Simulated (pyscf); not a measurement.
This saddle point was located with ωB97X-D3(BJ)/def2-SVP in PySCF.

```
Si
F 1 1.5969
F 1 1.5969 2 114.00
H 1 1.4788 2 107.22 3 118.75
F 1 1.8433 4 137.94 2 -118.12
H 5 1.3866 1 61.89 4 -1.30
F 5 1.7108 1 120.19 4 178.68
```

Surface: singlet, charge 0. Lowest wavenumbers (cm⁻¹): 526i, 59, 126, 271, 299.

Task: What reaction is this the transition state of?

Result: `[F][SiH2][F]` + `[F][F]` ⇌ `[F][SiH]([F])[F]` + `[FH]`, an exchange read from left to right: H–Si, F–F broken and F–Si, F–H formed. At ωB97M-D3(BJ)/def2-TZVP it lies +82.6 kJ/mol from the left side and +766.3 kJ/mol from the right (each side as separated species at their lowest minima found). At the saddle there is also a short F–Si contact that neither side keeps. This is the saddle that the search found; another between the same sides may lie lower. The saddle was run closed-shell, and that solution is unstable to symmetry breaking: a lower, broken-symmetry one exists at this geometry and was not followed, so treat the saddle and both heights with care.
